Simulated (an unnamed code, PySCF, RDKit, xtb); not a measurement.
# C2H2P+: from the formula to a structure, part 2 of 2

Task: start from the formula C2H2P+ (charge +1), draw up candidate structures, narrow them down in stages, and characterise the one that lies lowest at 298.15 K.

xtb, the unnamed code and PySCF; isolated molecules.

## 13. Frequencies after a tight-binding relaxation (GFN2-xTB)

Input file start.xyz:

```xyz
5
c984a
C     -0.926666    -1.178023     0.992521
C      0.205751    -1.809196     0.617632
P     -0.418351    -0.759206    -0.606263
H     -1.647920    -1.059246     1.808349
H      0.973721    -2.520465     0.940450
```

Command:

```console
xtb start.xyz --gfn 2 --ohess tight --chrg 1
```

Output, shortened:

```text
* xtb version 6.7.1
[...]
          :  # basis functions                  20          :
[...]
          :  # electrons                        14          :
[...]
          :  Hamiltonian                  GFN2-xTB          :
[...]
          :  net charge                          1          :
          :  unpaired electrons                  0          :
[...]
   *** convergence criteria satisfied after 10 iterations ***
[...]
   *** GEOMETRY OPTIMIZATION CONVERGED AFTER 5 ITERATIONS ***
[...]
   *** convergence criteria satisfied after 3 iterations ***
[...]
         ::                     SUMMARY                     ::
         :::::::::::::::::::::::::::::::::::::::::::::::::::::
         :: total energy              -7.255706296581 Eh    ::
         :: gradient norm              0.000150533067 Eh/a0 ::
         :: HOMO-LUMO gap              3.180810403725 eV    ::
         ::.................................................::
         :: SCC energy                -7.376218908852 Eh    ::
         :: -> isotropic ES            0.117189155507 Eh    ::
         :: -> anisotropic ES         -0.018326734572 Eh    ::
         :: -> anisotropic XC          0.009930384669 Eh    ::
         :: -> dispersion             -0.001911222372 Eh    ::
         :: repulsion energy           0.120512612271 Eh    ::
         :: add. restraining           0.000000000000 Eh    ::
         :: total charge               1.000000000000 e     ::
         :::::::::::::::::::::::::::::::::::::::::::::::::::::
[...]
         7        2.0000           -0.6654676             -18.1083 (HOMO)
         8                         -0.5485750             -14.9275 (LUMO)
[...]
     #   Z          covCN         q      C6AA      α(0)
     1   6 C        2.835    -0.012    28.310     8.719
     2   6 C        2.835    -0.012    28.310     8.719
     3  15 P        1.856     0.675   149.590    23.105
     4   1 H        0.926     0.175     1.236     1.738
     5   1 H        0.926     0.175     1.236     1.738
[...]
          | TOTAL ENERGY               -7.255706296581 Eh   |
          | TOTAL ENTHALPY             -7.222078767911 Eh   |
          | TOTAL FREE ENERGY          -7.250437681250 Eh   |
          | GRADIENT NORM               0.000150501864 Eh/α |
[...]
```

## 14. Electronic excitations (TD-CAM-B3LYP/def2-SVPD)

An in-house driver calls PySCF's response routines at TD-CAM-B3LYP/def2-SVPD; it has no typed input.

Output:

```text
coarse grid: 5040 points
cycle   1  E = -418.1179626333  dE =  7.446e-01  |g| = 2.197e-01  |ddm| = 3.211e+00
cycle   2  E = -418.1356228047  dE = -1.766e-02  |g| = 1.048e-01  |ddm| = 8.471e-01
cycle   3  E = -418.1384349675  dE = -2.812e-03  |g| = 2.571e-02  |ddm| = 2.344e-01
cycle   4  E = -418.1385729037  dE = -1.379e-04  |g| = 1.590e-02  |ddm| = 5.737e-02
cycle   5  E = -418.1386450933  dE = -7.219e-05  |g| = 1.731e-03  |ddm| = 2.305e-02
cycle   6  E = -418.1386464246  dE = -1.331e-06  |g| = 3.147e-04  |ddm| = 7.876e-03
final grid: 45088 points
cycle   7  E = -418.1931321057  dE = -7.338e-06  |g| = 1.421e-03  |ddm| = 2.982e-02
cycle   8  E = -418.1931320186  dE =  8.707e-08  |g| = 1.581e-03  |ddm| = 4.619e-03
cycle   9  E = -418.1931327179  dE = -6.993e-07  |g| = 1.184e-04  |ddm| = 1.930e-03
cycle  10  E = -418.1931327234  dE = -5.526e-09  |g| = 5.006e-05  |ddm| = 2.428e-04
cycle  11  E = -418.1931327243  dE = -8.976e-10  |g| = 8.227e-06  |ddm| = 1.034e-04
converged SCF energy = -418.1931327243

Static polarisability (au): isotropic 33.296, principal 24.558 34.433 40.896

Singlet excitations
state   eV       nm        f      main configurations
  1   4.5912    270.0   0.00000   H-1->L 0.99
  2   4.8446    255.9   0.01537   H->L 0.99
  3   6.3175    196.3   0.00000   H->L+1 0.97
  4   6.4721    191.6   0.00087   H-1->L+1 0.99
  5   6.7290    184.3   0.03688   H-2->L 0.85, H-1->L+2 0.13
  6   7.9231    156.5   0.00229   H->L+2 0.53, H-2->L+1 0.45
  7   9.2884    133.5   0.00000   H-2->L+2 0.98
  8   9.3084    133.2   0.14685   H-1->L+2 0.66, H->L+3 0.18

Triplet excitations (Tamm-Dancoff, eV): 3.6190 4.1280 5.0714
```

The roots found:

| excited state | energy (eV) | strength |
| --- | --- | --- |
| 1 | 4.591 | 0.0000 |
| 2 | 4.845 | 0.0154 |
| 3 | 6.317 | 0.0000 |
| 4 | 6.472 | 0.0009 |
| 5 | 6.729 | 0.0369 |
| 6 | 7.923 | 0.0023 |
| 7 | 9.288 | 0.0000 |
| 8 | 9.308 | 0.1469 |

## 15. NMR shieldings (GIAO PBE0/pcSseg-1)

An in-house driver calls PySCF's response routines at GIAO PBE0/pcSseg-1; it has no typed input.

Output:

```text
coarse grid: 5040 points
cycle   1  E = -418.1112832251  dE =  7.236e-01  |g| = 2.097e-01  |ddm| = 2.195e+00
cycle   2  E = -418.1122533683  dE = -9.701e-04  |g| = 2.157e-01  |ddm| = 6.200e-01
cycle   3  E = -418.1232401005  dE = -1.099e-02  |g| = 7.242e-02  |ddm| = 2.900e-01
cycle   4  E = -418.1247942905  dE = -1.554e-03  |g| = 1.209e-02  |ddm| = 7.277e-02
cycle   5  E = -418.1248289976  dE = -3.471e-05  |g| = 1.647e-03  |ddm| = 1.317e-02
cycle   6  E = -418.1248296554  dE = -6.579e-07  |g| = 3.421e-04  |ddm| = 1.912e-03
final grid: 45088 points
cycle   7  E = -418.1434611104  dE = -3.905e-06  |g| = 5.639e-03  |ddm| = 1.406e-02
cycle   8  E = -418.1434430653  dE =  1.805e-05  |g| = 9.599e-03  |ddm| = 1.372e-02
cycle   9  E = -418.1434702793  dE = -2.721e-05  |g| = 2.223e-04  |ddm| = 9.428e-03
cycle  10  E = -418.1434702951  dE = -1.587e-08  |g| = 5.764e-05  |ddm| = 4.152e-04
cycle  11  E = -418.1434702959  dE = -8.156e-10  |g| = 1.450e-05  |ddm| = 7.248e-05
converged SCF energy = -418.1434702959

GIAO shielding tensors (ppm)
atom      isotropic    diamagn.    paramagn.     s11        s22        s33       span
  0 C      -41.091     261.610    -302.701   -214.501   -114.729    205.957    420.458
  1 C      -41.090     262.438    -303.529   -214.501   -114.727    205.957    420.458
  2 P     -102.930     961.562   -1064.492   -952.795   -328.850    972.856   1925.651
  3 H       18.592      28.539      -9.947     10.696     20.791     24.288     13.593
  4 H       18.592      28.423      -9.832     10.696     20.791     24.288     13.593
```

Isotropic shieldings, averaged over atoms that the bond graph makes equivalent (absolute, not shifts):

| atoms | shielding (ppm) |
| --- | --- |
| C1, C2 | -41.1 |
| P3 | -102.9 |
| H4, H5 | 18.59 |

## 16. One electron fewer at the same geometry (PBE0/def2-TZVPD)

Input file input.yaml:

```yaml
crystal:
  periodic: [false, false, false]
  atoms:
    - {symbol: C, position_ang: [-0.926666, -1.178023, 0.992521]}
    - {symbol: C, position_ang: [0.205751, -1.809196, 0.617632]}
    - {symbol: P, position_ang: [-0.418351, -0.759206, -0.606263]}
    - {symbol: H, position_ang: [-1.647920, -1.059246, 1.808349]}
    - {symbol: H, position_ang: [0.973721, -2.520465, 0.940450]}
basis:
  gaussian:
    orbitals: def2-TZVPD
total_charge: 2
magnetization:
  spin_polarized: true
  initial_magnetization: 1
hamiltonian:
  xc: pbe0
```

Command:

```console
dft run input.yaml --threads 1 --pin off --max-ram 2610MiB --events-out events.jsonl --progress --plain --runs-dir runs
```

Output:

```text
Warning: RAYON_NUM_THREADS=1 ignored (pool sized by the plan → 1); use --threads N
[... 2 set-up lines as earlier in the session ...]
  parameter a = 0.25
  parameter kappa = 0.804
  parameter beta = 0.06672455060314922
  exchange = (1 - a)*pbe_x(kappa = kappa, mu = beta*pi^2/3) + a*exact_x
  correlation = pbe_c(beta = beta)
742 factors; their error is unknown
mean field evaluation 1: about -11337.6839 eV, gradient 6.7e1 eV
mean field evaluation 2: about -11251.2412 eV, gradient 1.3e2 eV
mean field evaluation 4: about -11361.2519 eV, gradient 8.8e0 eV
mean field evaluation 8: about -11361.6878 eV, gradient 1.6e-1 eV
mean field evaluation 16: about -11361.7085 eV, gradient 7.6e-4 eV
mean field evaluation 32: about -11361.5480 eV, gradient 1.5e0 eV
mean field -11361.70854927 eV, -417.5350879430 hartree, gradient 6.9e-6 eV, S^2 0.758821; 3 other end points of the search recorded, 0 dependent functions left out
reference -11361.70857334 eV, -417.5350888277 hartree; 14, 13 occupied and 121, 122 virtual orbitals, 742 factors
Total energy: -11361.70857334 eV, -417.5350888277 hartree
```

Wall time 26 s (1 thread of AMD EPYC (Zen 3), shared host).

Difference from the parent: 18.40 eV.

## 17. One electron more at the same geometry (PBE0/def2-TZVPD)

Input file input.yaml:

```yaml
crystal:
  periodic: [false, false, false]
  atoms:
    - symbol: C
      position_ang: [-0.926666, -1.178023, 0.992521]
    - symbol: C
      position_ang: [0.205751, -1.809196, 0.617632]
    - symbol: P
      position_ang: [-0.418351, -0.759206, -0.606263]
    - symbol: H
      position_ang: [-1.647920, -1.059246, 1.808349]
    - symbol: H
      position_ang: [0.973721, -2.520465, 0.940450]
basis:
  gaussian:
    orbitals: def2-TZVPD
total_charge: 0
magnetization:
  spin_polarized: true
  initial_magnetization: 1
hamiltonian:
  xc: pbe0
scf:
  lower_state_search: off
```

Command:

```console
dft run input.yaml --threads 1 --pin off --max-ram 2610MiB --events-out events.jsonl --progress --plain --runs-dir runs
```

Output, shortened:

```text
Warning: RAYON_NUM_THREADS=1 ignored (pool sized by the plan → 1); use --threads N
[... 2 set-up lines as earlier in the session ...]
[...]
742 factors; their error is unknown
[...]
mean field -11387.17719522 eV, -418.4710434185 hartree, gradient 1.0e-5 eV, S^2 0.756429; 0 other end points of the search recorded, 0 dependent functions left out
reference -11387.17722086 eV, -418.4710443606 hartree; 15, 14 occupied and 120, 121 virtual orbitals, 742 factors
Total energy: -11387.17722086 eV, -418.4710443606 hartree
Checks for a lower state left out: stability, starts, cluster_reference, orbital_swaps, neighbouring_geometries, increment
```

Wall time 7.5 s (1 thread of AMD EPYC (Zen 3), shared host).

Parent less the species with the added electron: 7.07 eV.

## 18. The triplet at the same geometry (PBE0/def2-TZVPD)

Input file input.yaml:

```yaml
crystal:
  periodic: [false, false, false]
  atoms:
    - {symbol: C, position_ang: [-0.926666, -1.178023, 0.992521]}
    - {symbol: C, position_ang: [0.205751, -1.809196, 0.617632]}
    - {symbol: P, position_ang: [-0.418351, -0.759206, -0.606263]}
    - {symbol: H, position_ang: [-1.647920, -1.059246, 1.808349]}
    - {symbol: H, position_ang: [0.973721, -2.520465, 0.940450]}
basis:
  gaussian: {orbitals: def2-TZVPD}
total_charge: 1
magnetization: {spin_polarized: true, initial_magnetization: 2}
hamiltonian: {xc: pbe0}
```

Command:

```console
dft run input.yaml --threads 1 --pin off --max-ram 2610MiB --events-out events.jsonl --progress --plain --runs-dir runs
```

Output, shortened:

```text
Warning: RAYON_NUM_THREADS=1 ignored (pool sized by the plan → 1); use --threads N
[... 7 set-up lines as earlier in the session ...]
742 factors; their error is unknown
mean field evaluation 1: about -11349.7959 eV, gradient 6.8e1 eV
mean field evaluation 2: about -11249.4047 eV, gradient 1.4e2 eV
mean field evaluation 4: about -11376.2683 eV, gradient 6.4e0 eV
mean field evaluation 8: about -11376.5563 eV, gradient 3.0e-2 eV
mean field evaluation 16: about -11376.5804 eV, gradient 4.6e-4 eV
mean field evaluation 32: about -11374.4931 eV, gradient 3.9e-3 eV
mean field -11376.58043905 eV, -418.0816198119 hartree, gradient 2.0e-5 eV, S^2 2.006861; 5 other end points of the search recorded, 0 dependent functions left out
reference -11376.58046362 eV, -418.0816207149 hartree; 15, 13 occupied and 120, 122 virtual orbitals, 742 factors
Total energy: -11376.58046362 eV, -418.0816207149 hartree
```

It took 37 s on 1 thread of AMD EPYC (Zen 3), shared host.

It lies 3.53 eV above the singlet.

## 19. Stability of the closed-shell solution (PBE0/def2-SVP)

Input file run.py:

```python
from pyscf import gto, dft

mol = gto.M(
    atom='''
C       -0.926666      -1.178023       0.992521
C        0.205751      -1.809196       0.617632
P       -0.418351      -0.759206      -0.606263
H       -1.647920      -1.059246       1.808349
H        0.973721      -2.520465       0.940450
''',
    verbose=3,
    max_memory=1860,
    basis='def2-svp',
    charge=1,
)

mf = dft.RKS(mol, xc='pbe0')
mf = mf.density_fit(auxbasis='def2-universal-jkfit')
mf.max_cycle = 100
mf.grids.level = 3
mf.kernel()
if not mf.converged:
    mf = mf.newton().run(mf.mo_coeff, mf.mo_occ)

e_final = mf.e_tot
print('E(%s) = %.9f' % ('PBE0', e_final))
mo_i, mo_e, stable_i, stable_e = mf.stability(internal=True, external=True, return_status=True)
print('stable: internal', stable_i, 'external', stable_e)
```

Command:

```console
OMP_NUM_THREADS=1 python run.py
```

Output:

```text
converged SCF energy = -418.005806830181
E(PBE0) = -418.005806830
<class 'pyscf.df.df_jk.DFRKS'> wavefunction is stable in the internal stability analysis
<class 'pyscf.df.df_jk.DFRKS'> wavefunction is stable in the real -> complex stability analysis
<class 'pyscf.df.df_jk.DFRKS'> wavefunction is stable in the RHF/RKS -> UHF/UKS stability analysis
stable: internal True external True
```

## 20. What came out

This closing draws on all 2 parts.

| quantity | value |
| --- | --- |
| lowest structure found | C1=[P+]=C1, singlet, C2v |
| next finalist | [CH2+]C#P, singlet, 18.0 kcal/mol higher in G |
| share at equilibrium, among the finalists | 100.0 % |
| funnel | 15 starts, 6 minima at GFN2-xTB, 7 screening runs, 3 relaxed, 3 ranked |
| harmonic wavenumbers, lowest and highest (PBE0-D3(BJ)/def2-SVP) | 786 and 3269 cm⁻¹ |
| rotational constants, same geometry | 1.063, 0.4334, 0.3079 cm⁻¹ |
| HOMO energy (PBE0/def2-TZVPD) | -15.78 eV |
| LUMO energy (PBE0/def2-TZVPD) | -9.38 eV |
| HOMO–LUMO gap (PBE0/def2-TZVPD) | 6.40 eV |
| lowest excitation (TD-CAM-B3LYP/def2-SVPD) | 4.59 eV (f = 0.000) |
| strongest of the states computed, same level | 9.31 eV (f = 0.147) |
| lowest triplet excitation, same level, Tamm-Dancoff | 3.62 eV |
| vertical ionisation energy | 18.40 eV |
| vertical recombination energy (electron added) | 7.07 eV |
| vertical triplet less singlet | +3.53 eV |

What this shows: Among the finalists first place is clear (18.0 kcal/mol); structures outside the list aren't covered. GFN2-xTB, HF/STO-3G, r2SCAN-D4/def2-SVP, PBE0-D3(BJ)/def2-SVP, HF/def2-TZVPP and MP2/def2-TZVPP already put its bonding pattern lowest among the structures in one piece. A large T1 diagnostic among the finalists warns that one reference determinant may not suffice. It concerns: the finalist [CH2+]C#P (singlet); the finalist [CH+]=C=P (singlet). The search is not exhaustive (a finite list of starts, one conformer a finalist), so a lower isomer can't be ruled out.
